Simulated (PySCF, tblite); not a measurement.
# CHS radical: changes of charge

What do calculations give for the changes of charge of CHS radical (`[CH]=S`)?

Computed with tblite 0.8.0 and PySCF 2.14.0 and routines of our own; the level stands in each step. Atoms count from 0.

## 1. The starting structure

3 atoms, charge 0, multiplicity 2; geometry from: start built from the parent or by distance geometry.

## 2. Optimising the geometry with GFN2-xTB

Job settings and geometry (Å):

```
{"job": {"kind": "relax", "xc": "GFN2-xTB", "basis": "xTB"}, "charge": 0, "multiplicity": 2}
C     -0.129900     0.406600    -0.005300
S      1.143800    -0.155900    -0.023000
H     -0.990900    -0.255800     0.003200
```

Started as:

```bash
> OMP_NUM_THREADS=1 python redox_run.py task.json out
```

This one command runs all jobs of the session in turn.

Log:

```text
step      E/eV     max force
  0    -155.93569   16.265
  1    -156.28016    7.393
  2    -156.87036    4.097
  3    -156.97504    4.693
  4    -157.11947    1.403
  5    -157.14305    0.709
  6    -157.15993    0.668
  7    -157.17182    0.700
  8    -157.18336    0.274
  9    -157.18436    0.066
 10    -157.18447    0.021
 11    -157.18449    0.003
```

The steps of the relaxation:

```tsv
step	energy from step 0 (eV)	largest force (eV/Å)
0	0.0000	16.2650
1	-0.3445	7.3933
2	-0.9347	4.0968
3	-1.0394	4.6934
4	-1.1838	1.4029
5	-1.2074	0.7093
6	-1.2242	0.6681
7	-1.2361	0.6998
8	-1.2477	0.2736
9	-1.2487	0.0664
10	-1.2488	0.0206
11	-1.2488	0.0032
```

Close pairs (by a distance rule), those that changed most:

```tsv
bond	before (Å)	after (Å)	change (Å)
C0–S1	1.392	1.564	+0.171
C0–H2	1.086	1.076	-0.010
```

The final coordinates are the input of the step that follows.

## 3. Infrared spectrum with GFN2-xTB

Job settings and geometry (Å):

```
{"job": {"kind": "ir", "xc": "GFN2-xTB", "basis": "xTB"}, "charge": 0, "multiplicity": 2}
C     -0.182385     0.357241    -0.004796
S      1.298093    -0.146035    -0.024901
H     -1.092746    -0.216282     0.004590
```

Log:

```text
mode    cm-1     km/mol
  1     804.8     50.89
  2    1246.6      5.95
  3    3038.4     21.89
ZPE 30.444  H(298)-E 40.599  G(298)-E -29.825 kJ/mol  S 236.20 J/(mol K)
```

Which atoms move in the most intense modes:

```tsv
cm⁻¹	km/mol	atoms
805	50.9	H2 85 %, C0 13 %
1247	6.0	C0 68 %, S1 29 %
3038	21.9	H2 92 %
```

## 4. Optimising the geometry at PBE0-D3(BJ)/ma-def2-SVP

Job settings and geometry (Å):

```
{"job": {"xc": "PBE0", "basis": "ma-def2-SVP", "d3": "d3bj", "grid": 1, "kind": "geom"}, "charge": 0, "multiplicity": 2}
C     -0.182385     0.357241    -0.004796
S      1.298093    -0.146035    -0.024901
H     -1.092746    -0.216282     0.004590
```

Log:

```text
step   0  E = -436.46587365  max force = 0.017741
step   1  E = -436.46655790  max force = 0.002916
step   2  E = -436.46656251  max force = 0.001213
step   3  E = -436.46655910  max force = 0.001700
step   4  E = -436.46656772  max force = 0.001092
step   5  E = -436.46657394  max force = 0.000222
optimisation converged
```

It took 4.2 s on 1 thread of Arm Neoverse V2, shared host.

Relaxation path:

```tsv
step	energy from step 0 (eV)	largest force component (eV/Å)
0	0.0000	0.9123
1	-0.0186	0.1499
2	-0.0187	0.0624
3	-0.0187	0.0874
4	-0.0189	0.0562
5	-0.0191	0.0114
```

Close pairs (by a distance rule), those that changed most:

```tsv
bond	before (Å)	after (Å)	change (Å)
C0–H2	1.076	1.101	+0.025
C0–S1	1.564	1.563	-0.001
```

The end geometry stands in the next job.

```tsv
at the end point	value
point group (found at 0.08 Å tolerance)	Cs
rotational constants (GHz, main isotopes)	939.9, 20.275, 19.847
dipole moment (D)	1.19
⟨S²⟩	0.757
```

## 5. Harmonic vibrations (CHS radical): PBE0-D3(BJ)/ma-def2-SVP

Job settings and geometry (Å):

```
{"job": {"xc": "PBE0", "basis": "ma-def2-SVP", "d3": "d3bj", "grid": 2, "kind": "hessian"}, "charge": 0, "multiplicity": 2}
C     -0.096190     0.105651    -0.356068
S      1.176058     0.296118     0.530940
H     -1.057480    -0.407172    -0.200400
```

Log:

```text
coarse grid: 3336 points
cycle   1  E = -436.4197978140  dE =  1.159e-01  |g| = 7.446e-02  |ddm| = 1.484e+00
cycle   2  E = -436.4208376401  dE = -1.040e-03  |g| = 7.832e-02  |ddm| = 2.107e-01
cycle   3  E = -436.4234245345  dE = -2.587e-03  |g| = 4.947e-02  |ddm| = 1.292e-01
cycle   4  E = -436.4249008123  dE = -1.476e-03  |g| = 8.840e-03  |ddm| = 5.315e-02
cycle   5  E = -436.4249983302  dE = -9.752e-05  |g| = 3.323e-03  |ddm| = 1.780e-02
cycle   6  E = -436.4250266395  dE = -2.831e-05  |g| = 1.527e-03  |ddm| = 9.499e-03
cycle   7  E = -436.4250406067  dE = -1.397e-05  |g| = 7.033e-04  |ddm| = 9.069e-03
cycle   8  E = -436.4250437213  dE = -3.115e-06  |g| = 3.589e-04  |ddm| = 4.189e-03
final grid: 28328 points
cycle   9  E = -436.4665692753  dE =  2.454e-06  |g| = 4.560e-03  |ddm| = 1.179e-02
cycle  10  E = -436.4665159423  dE =  5.333e-05  |g| = 1.044e-02  |ddm| = 1.415e-02
cycle  11  E = -436.4665816084  dE = -6.567e-05  |g| = 3.022e-04  |ddm| = 1.030e-02
cycle  12  E = -436.4665817048  dE = -9.633e-08  |g| = 1.162e-04  |ddm| = 4.988e-04
cycle  13  E = -436.4665817453  dE = -4.053e-08  |g| = 6.909e-05  |ddm| = 3.515e-04
cycle  14  E = -436.4665817654  dE = -2.007e-08  |g| = 2.805e-05  |ddm| = 3.359e-04
cycle  15  E = -436.4665817698  dE = -4.440e-09  |g| = 1.210e-05  |ddm| = 1.682e-04
cycle  16  E = -436.4665817707  dE = -9.023e-10  |g| = 3.371e-06  |ddm| = 8.872e-05
cycle  17  E = -436.4665817708  dE = -6.509e-11  |g| = 7.299e-07  |ddm| = 2.782e-05
converged SCF energy = -436.4665817708

mode    cm-1
  1     828.8
  2    1240.4
  3    3156.6
ZPE 31.257  H(298)-E 41.395  G(298)-E -28.902 kJ/mol  S 235.78 J/(mol K)
```

It took 8.7 s on 1 thread of Arm Neoverse V2, shared host; peak memory 0.51 GiB.

Zero-point energy 31.26 kJ/mol (xTB gave 30.44).

## 6. Single point (CHS radical): wB97X-D3(BJ)/ma-def2-TZVP

Geometry: PBE0-D3(BJ)/ma-def2-SVP.

Job settings and geometry (Å):

```
{"job": {"kind": "sp", "xc": "wB97X", "basis": "ma-def2-TZVP", "d3": "d3bj", "grid": 2}, "charge": 0, "multiplicity": 2}
C     -0.096190     0.105651    -0.356068
S      1.176058     0.296118     0.530940
H     -1.057480    -0.407172    -0.200400
```

Log:

```text
coarse grid: 3336 points
cycle   1  E = -436.8270836430  dE =  9.006e-02  |g| = 1.914e-01  |ddm| = 1.022e+00
cycle   2  E = -436.8211335373  dE =  5.950e-03  |g| = 2.528e-01  |ddm| = 3.033e-01
cycle   3  E = -436.8535717239  dE = -3.244e-02  |g| = 2.123e-02  |ddm| = 1.576e-01
cycle   4  E = -436.8539978669  dE = -4.261e-04  |g| = 7.734e-03  |ddm| = 3.517e-02
cycle   5  E = -436.8540931790  dE = -9.531e-05  |g| = 2.713e-03  |ddm| = 1.989e-02
cycle   6  E = -436.8541146605  dE = -2.148e-05  |g| = 1.406e-03  |ddm| = 9.336e-03
cycle   7  E = -436.8541237609  dE = -9.100e-06  |g| = 9.064e-04  |ddm| = 4.839e-03
final grid: 28328 points
cycle   8  E = -436.8551385732  dE = -1.162e-05  |g| = 1.879e-03  |ddm| = 9.354e-03
cycle   9  E = -436.8551404578  dE = -1.885e-06  |g| = 2.058e-03  |ddm| = 2.587e-03
cycle  10  E = -436.8551431000  dE = -2.642e-06  |g| = 6.287e-04  |ddm| = 1.395e-03
cycle  11  E = -436.8551451838  dE = -2.084e-06  |g| = 4.225e-04  |ddm| = 1.721e-03
cycle  12  E = -436.8551467223  dE = -1.539e-06  |g| = 1.979e-04  |ddm| = 2.192e-03
cycle  13  E = -436.8551470518  dE = -3.295e-07  |g| = 5.811e-05  |ddm| = 1.311e-03
cycle  14  E = -436.8551470717  dE = -1.989e-08  |g| = 2.276e-05  |ddm| = 3.120e-04
cycle  15  E = -436.8551470743  dE = -2.585e-09  |g| = 8.904e-06  |ddm| = 9.980e-05
converged SCF energy = -436.8551470743
```

It took 1.9 s on 1 thread of Arm Neoverse V2, shared host.

## 7. Single point (CHS+): wB97X-D3(BJ)/ma-def2-TZVP

Geometry: PBE0-D3(BJ)/ma-def2-SVP, that of another charge or spin state.

Job settings and geometry (Å):

```
{"job": {"kind": "sp", "xc": "wB97X", "basis": "ma-def2-TZVP", "d3": "d3bj", "grid": 2}, "charge": 1, "multiplicity": 1}
C     -0.096190     0.105651    -0.356068
S      1.176058     0.296118     0.530940
H     -1.057480    -0.407172    -0.200400
```

Log:

```text
coarse grid: 3336 points
cycle   1  E = -436.4368870823  dE =  4.803e-01  |g| = 5.165e-01  |ddm| = 1.331e+00
cycle   2  E = -436.3414644179  dE =  9.542e-02  |g| = 8.882e-01  |ddm| = 7.544e-01
cycle   3  E = -436.5322088491  dE = -1.907e-01  |g| = 8.083e-02  |ddm| = 4.738e-01
cycle   4  E = -436.5331351112  dE = -9.263e-04  |g| = 2.530e-02  |ddm| = 9.021e-02
cycle   5  E = -436.5333082297  dE = -1.731e-04  |g| = 3.535e-03  |ddm| = 2.603e-02
cycle   6  E = -436.5333214511  dE = -1.322e-05  |g| = 1.419e-03  |ddm| = 7.716e-03
cycle   7  E = -436.5333247405  dE = -3.289e-06  |g| = 6.512e-04  |ddm| = 3.288e-03
final grid: 28328 points
cycle   8  E = -436.5341712712  dE = -6.842e-06  |g| = 3.434e-03  |ddm| = 1.410e-02
cycle   9  E = -436.5341667486  dE =  4.523e-06  |g| = 5.595e-03  |ddm| = 4.950e-03
cycle  10  E = -436.5341745218  dE = -7.773e-06  |g| = 2.372e-04  |ddm| = 3.174e-03
cycle  11  E = -436.5341746046  dE = -8.275e-08  |g| = 1.482e-04  |ddm| = 4.375e-04
cycle  12  E = -436.5341746411  dE = -3.655e-08  |g| = 5.953e-05  |ddm| = 3.348e-04
cycle  13  E = -436.5341746504  dE = -9.272e-09  |g| = 1.027e-05  |ddm| = 2.485e-04
converged SCF energy = -436.5341746504
```

Run time: 0.86 s. Hardware: 1 thread of Arm Neoverse V2, shared host.

## 8. Geometry optimisation at PBE0-D3(BJ)/ma-def2-SVP

This step treats CHS+, `C#[S+]`.

Job settings and geometry (Å):

```
{"job": {"xc": "PBE0", "basis": "ma-def2-SVP", "d3": "d3bj", "grid": 1, "kind": "geom"}, "charge": 1, "multiplicity": 1}
C     -0.108775    -0.042611    -0.059549
S      1.234896     0.381087     0.404539
H     -1.080771    -0.348955    -0.395624
```

Log:

```text
step   0  E = -436.17684311  max force = 0.023938
step   1  E = -436.17727629  max force = 0.003625
step   2  E = -436.17727839  max force = 0.001165
step   3  E = -436.17729017  max force = 0.001012
step   4  E = -436.17729664  max force = 0.000298
optimisation converged
```

Run time: 1.8 s. Hardware: 1 thread of Arm Neoverse V2, shared host.

The steps of the relaxation:

```tsv
step	energy from step 0 (eV)	largest force component (eV/Å)
0	0.0000	1.2309
1	-0.0118	0.1864
2	-0.0118	0.0599
3	-0.0122	0.0520
4	-0.0123	0.0153
```

Close pairs (by a distance rule), those that changed most:

```tsv
bond	before (Å)	after (Å)	change (Å)
C0–H2	1.073	1.098	+0.025
C0–S1	1.483	1.478	-0.005
```

The final coordinates are the input of the step that follows.

```tsv
at the end point	value
point group (found at 0.08 Å tolerance)	Cinfv
rotational constants (GHz, main isotopes)	21.304, 21.304
```

## 9. Harmonic vibrations (CHS+, C#[S+]): PBE0-D3(BJ)/ma-def2-SVP

Job settings and geometry (Å):

```
{"job": {"xc": "PBE0", "basis": "ma-def2-SVP", "d3": "d3bj", "grid": 2, "kind": "hessian"}, "charge": 1, "multiplicity": 1}
C     -0.100047    -0.035950    -0.058407
S      1.238033     0.345034     0.441648
H     -1.092312    -0.319391    -0.433668
```

Log:

```text
coarse grid: 3336 points
cycle   1  E = -436.1136876110  dE =  5.444e-01  |g| = 2.410e-01  |ddm| = 2.117e+00
cycle   2  E = -436.0886875269  dE =  2.500e-02  |g| = 4.136e-01  |ddm| = 6.105e-01
cycle   3  E = -436.1312122071  dE = -4.252e-02  |g| = 1.279e-01  |ddm| = 4.311e-01
cycle   4  E = -436.1357927311  dE = -4.581e-03  |g| = 1.619e-02  |ddm| = 1.617e-01
cycle   5  E = -436.1358718166  dE = -7.909e-05  |g| = 1.754e-03  |ddm| = 1.846e-02
cycle   6  E = -436.1358727107  dE = -8.941e-07  |g| = 2.765e-04  |ddm| = 2.517e-03
final grid: 28328 points
cycle   7  E = -436.1772900411  dE =  9.455e-06  |g| = 7.948e-03  |ddm| = 1.960e-02
cycle   8  E = -436.1771821597  dE =  1.079e-04  |g| = 2.090e-02  |ddm| = 2.460e-02
cycle   9  E = -436.1773076081  dE = -1.254e-04  |g| = 3.957e-04  |ddm| = 1.830e-02
cycle  10  E = -436.1773076561  dE = -4.802e-08  |g| = 3.452e-05  |ddm| = 4.319e-04
cycle  11  E = -436.1773076565  dE = -3.809e-10  |g| = 8.857e-06  |ddm| = 4.904e-05
cycle  12  E = -436.1773076565  dE = -2.660e-11  |g| = 7.956e-07  |ddm| = 1.431e-05
converged SCF energy = -436.1773076565

mode    cm-1
  1     789.5
  2     789.5
  3    1488.1
  4    3272.9
ZPE 37.922  H(298)-E 47.040  G(298)-E -16.672 kJ/mol  S 213.69 J/(mol K)
```

It took 4.5 s on 1 thread of Arm Neoverse V2, shared host.

Zero-point energy 37.92 kJ/mol (xTB gave 36.20).

## 10. Single point (CHS radical): wB97X-D3(BJ)/ma-def2-TZVP

Geometry: PBE0-D3(BJ)/ma-def2-SVP, that of another charge or spin state.

Job settings and geometry (Å):

```
{"job": {"kind": "sp", "xc": "wB97X", "basis": "ma-def2-TZVP", "d3": "d3bj", "grid": 2}, "charge": 0, "multiplicity": 2}
C     -0.100047    -0.035950    -0.058407
S      1.238033     0.345034     0.441648
H     -1.092312    -0.319391    -0.433668
```

Log:

```text
coarse grid: 3336 points
cycle   1  E = -436.8214044330  dE =  2.387e-01  |g| = 1.545e-01  |ddm| = 1.098e+00
cycle   2  E = -436.8253958444  dE = -3.991e-03  |g| = 1.697e-01  |ddm| = 2.304e-01
cycle   3  E = -436.8396356528  dE = -1.424e-02  |g| = 1.886e-02  |ddm| = 1.085e-01
cycle   4  E = -436.8399497505  dE = -3.141e-04  |g| = 5.869e-03  |ddm| = 2.981e-02
cycle   5  E = -436.8399981518  dE = -4.840e-05  |g| = 1.855e-03  |ddm| = 1.252e-02
cycle   6  E = -436.8400059345  dE = -7.783e-06  |g| = 9.230e-04  |ddm| = 4.355e-03
final grid: 28328 points
cycle   7  E = -436.8409512399  dE = -1.081e-05  |g| = 1.765e-03  |ddm| = 1.212e-02
cycle   8  E = -436.8409525842  dE = -1.344e-06  |g| = 1.867e-03  |ddm| = 2.363e-03
cycle   9  E = -436.8409545591  dE = -1.975e-06  |g| = 4.969e-04  |ddm| = 1.210e-03
cycle  10  E = -436.8409557502  dE = -1.191e-06  |g| = 2.994e-04  |ddm| = 1.333e-03
cycle  11  E = -436.8409563504  dE = -6.002e-07  |g| = 1.398e-04  |ddm| = 1.239e-03
cycle  12  E = -436.8409564664  dE = -1.160e-07  |g| = 3.494e-05  |ddm| = 6.822e-04
cycle  13  E = -436.8409564722  dE = -5.709e-09  |g| = 8.008e-06  |ddm| = 1.686e-04
converged SCF energy = -436.8409564722
```

It took 1.7 s on 1 thread of Arm Neoverse V2, shared host.

## 11. Single point (CHS+, C#[S+]): wB97X-D3(BJ)/ma-def2-TZVP

Geometry: PBE0-D3(BJ)/ma-def2-SVP.

Job settings and geometry (Å):

```
{"job": {"kind": "sp", "xc": "wB97X", "basis": "ma-def2-TZVP", "d3": "d3bj", "grid": 2}, "charge": 1, "multiplicity": 1}
C     -0.100047    -0.035950    -0.058407
S      1.238033     0.345034     0.441648
H     -1.092312    -0.319391    -0.433668
```

Log:

```text
coarse grid: 3336 points
cycle   1  E = -436.4971767307  dE =  5.629e-01  |g| = 4.521e-01  |ddm| = 1.371e+00
cycle   2  E = -436.4733785030  dE =  2.380e-02  |g| = 6.377e-01  |ddm| = 5.855e-01
cycle   3  E = -436.5695046544  dE = -9.613e-02  |g| = 6.973e-02  |ddm| = 3.501e-01
cycle   4  E = -436.5701648601  dE = -6.602e-04  |g| = 2.071e-02  |ddm| = 9.323e-02
cycle   5  E = -436.5702589215  dE = -9.406e-05  |g| = 2.123e-03  |ddm| = 1.960e-02
cycle   6  E = -436.5702616511  dE = -2.730e-06  |g| = 4.660e-04  |ddm| = 4.579e-03
final grid: 28328 points
cycle   7  E = -436.5709825441  dE = -7.581e-06  |g| = 2.724e-03  |ddm| = 1.864e-02
cycle   8  E = -436.5709808760  dE =  1.668e-06  |g| = 3.862e-03  |ddm| = 3.591e-03
cycle   9  E = -436.5709843994  dE = -3.523e-06  |g| = 1.117e-04  |ddm| = 2.221e-03
cycle  10  E = -436.5709844046  dE = -5.144e-09  |g| = 6.253e-05  |ddm| = 1.859e-04
converged SCF energy = -436.5709844046
```

It took 0.71 s on 1 thread of Arm Neoverse V2, shared host.

## 12. Single point (CHS radical): wB97X-D3(BJ)/ma-def2-TZVP in acetonitrile

Geometry: PBE0-D3(BJ)/ma-def2-SVP.

Job settings and geometry (Å):

```
{"job": {"kind": "sp", "xc": "wB97X", "basis": "ma-def2-TZVP", "d3": "d3bj", "grid": 2, "solvent": "acetonitrile"}, "charge": 0, "multiplicity": 2}
C     -0.096190     0.105651    -0.356068
S      1.176058     0.296118     0.530940
H     -1.057480    -0.407172    -0.200400
```

Log:

```text
final grid: 28328 points
cycle   1  E = -436.8488870515  dE = -2.228e-02  |g| = 1.332e-01  |ddm| = 3.307e-01
cycle   2  E = -436.8504425967  dE = -1.556e-03  |g| = 1.190e-01  |ddm| = 1.677e-01
cycle   3  E = -436.8575460009  dE = -7.103e-03  |g| = 2.072e-02  |ddm| = 7.798e-02
cycle   4  E = -436.8577507412  dE = -2.047e-04  |g| = 5.226e-03  |ddm| = 1.597e-02
cycle   5  E = -436.8578403188  dE = -8.958e-05  |g| = 2.624e-03  |ddm| = 1.416e-02
cycle   6  E = -436.8578774295  dE = -3.711e-05  |g| = 1.478e-03  |ddm| = 9.134e-03
cycle   7  E = -436.8578948247  dE = -1.740e-05  |g| = 5.673e-04  |ddm| = 8.538e-03
cycle   8  E = -436.8578969453  dE = -2.121e-06  |g| = 2.867e-04  |ddm| = 2.565e-03
cycle   9  E = -436.8578975611  dE = -6.157e-07  |g| = 1.444e-04  |ddm| = 1.400e-03
cycle  10  E = -436.8578977208  dE = -1.597e-07  |g| = 4.847e-05  |ddm| = 7.927e-04
cycle  11  E = -436.8578977342  dE = -1.333e-08  |g| = 1.808e-05  |ddm| = 2.180e-04
cycle  12  E = -436.8578977355  dE = -1.386e-09  |g| = 3.638e-06  |ddm| = 8.581e-05
converged SCF energy = -436.8578977355
```

Wall time 2 s (1 thread of Arm Neoverse V2, shared host).

## 13. Single point (CHS+, C#[S+]): wB97X-D3(BJ)/ma-def2-TZVP in acetonitrile

Geometry: PBE0-D3(BJ)/ma-def2-SVP.

Job settings and geometry (Å):

```
{"job": {"kind": "sp", "xc": "wB97X", "basis": "ma-def2-TZVP", "d3": "d3bj", "grid": 2, "solvent": "acetonitrile"}, "charge": 1, "multiplicity": 1}
C     -0.100047    -0.035950    -0.058407
S      1.238033     0.345034     0.441648
H     -1.092312    -0.319391    -0.433668
```

Log:

```text
final grid: 28328 points
cycle   1  E = -436.6781037726  dE = -1.355e-04  |g| = 1.070e-02  |ddm| = 4.728e-02
cycle   2  E = -436.6781030199  dE =  7.527e-07  |g| = 1.163e-02  |ddm| = 1.535e-02
cycle   3  E = -436.6781360434  dE = -3.302e-05  |g| = 1.193e-03  |ddm| = 7.614e-03
cycle   4  E = -436.6781366687  dE = -6.253e-07  |g| = 1.909e-04  |ddm| = 2.186e-03
cycle   5  E = -436.6781366813  dE = -1.262e-08  |g| = 2.637e-05  |ddm| = 2.642e-04
cycle   6  E = -436.6781366819  dE = -5.303e-10  |g| = 7.421e-06  |ddm| = 7.320e-05
converged SCF energy = -436.6781366819
```

Run time: 0.73 s. Hardware: 1 thread of Arm Neoverse V2, shared host.

(Part 1 of 4 ends here.)
